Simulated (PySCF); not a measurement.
NICS in rings of unrelated molecules.

NICS is the negative of the GIAO shielding at a point without a nucleus: at the ring centre (0) and 1 Å above and below it (1); zz is the component along the ring normal. Level: GIAO PBE0/pcSseg-1 (PySCF, non-relativistic, gas phase) on the PBE0-D3(BJ)/def2-SVP geometries, one conformer each. Atom numbers follow the mapped SMILES.

Question: Order these rings by mean NICS(1)zz, lowest (most negative) first (ppm).
A. ring C2–C3–C4–C5–C6–N7 in `[F:1][c:2]1[cH:3][cH:4][cH:5][cH:6][n:7]1`
B. ring C1–C2–N3–O4–C5 in `[cH:1]1[cH:2][n:3][o:4][cH:5]1`
C. ring C2–C3–C4–C5–C7–C8 in `[NH2:1][c:2]1[cH:3][cH:4][c:5]([F:6])[cH:7][cH:8]1`
D. ring S2–O4–C5–C6–O7 in `[O:1]=[S:2]1(=[O:3])[O:4][CH2:5][CH2:6][O:7]1`

Answer: B (-29.9), A (-27.6), C (-24.7), D (-4.0).

```csv
SMILES,ring,NICS(0),NICS(1),NICS(1)zz,HOMA,rms pucker (Å),ring atoms with four or more neighbours
c1cnoc1,5-membered ring with N and O; formal bonds all aromatic,-12.7,-11.7,-29.9,0.60,0.00,0
Fc1ccccn1,6-membered ring with N; formal bonds all aromatic,-8.9,-11.1,-27.6,0.98,0.00,0
Nc1ccc(F)cc1,6-membered carbocycle; formal bonds all aromatic,-10.1,-10.5,-24.7,0.97,0.00,0
O=S1(=O)OCCO1,5-membered ring with 2 O and S; formal bonds all single,-8.8,-3.0,-4.0,–,0.16,3
```

NICS(0) gives another order. The isotropic NICS(1) gives the same order. HOMA uses Krygowski's 1993 parameters; it is left out where a ring has a four-coordinate atom, a triple bond, no multiple bond or a kind of bond without parameters. NICS(1) and NICS(1)zz are means over the two faces.

Cost: 4 timed runs behind this (PBE0/pcSseg-1 NMR shielding; inputs of 8 to 14 atoms) took 4.9 to 17 s of wall time each, on one thread (processor not recorded).
